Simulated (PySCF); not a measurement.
Gas-phase reaction: 4 CH₃ = C₄H₆ (cyclic) + 3 H₂

Computed with PySCF and rigid-rotor harmonic-oscillator thermochemistry at 1 bar. The comparison is the NASA 1993 polynomial table, which mixes measured and estimated data. † marks an energy on the PBE0/def2-TZVP geometry and frequencies; other levels use their own. MP2 and CCSD(T) freeze the core. 6-31G* has spherical d functions here. Open shells (unrestricted): CH₃ (multiplicity 2); the rest are closed-shell singlets. MP2 isn't extrapolated to the basis-set limit. CCSD(T) isn't extrapolated to the basis-set limit. The table's entry may be an old estimate for C₄H₆ (cyclic) (not checked at source).

```tsv
level	ΔH°(298 K), kJ
table	-430.9
BLYP/def2-TZVP†	[?]
CCSD(T)/def2-SVP†	-396.4
HF/6-31G*	-119.5
MP2/def2-SVP†	-424.0
MP2/def2-TZVPP†	[?]
PBE/def2-SVP	-446.2
PBE/def2-TZVP†	-424.6
PBE0/def2-SVP†	[?]
PBE0/def2-TZVP	-386.7
r2SCAN/def2-TZVP†	[?]
ωB97M-V/def2-TZVP†	-425.9
```

Complete the blanks.


- BLYP/def2-TZVP†, ΔH°(298 K), kJ: -384.9
- MP2/def2-TZVPP†, ΔH°(298 K), kJ: -440.8
- PBE0/def2-SVP†, ΔH°(298 K), kJ: -400.6
- r2SCAN/def2-TZVP†, ΔH°(298 K), kJ: -345.4
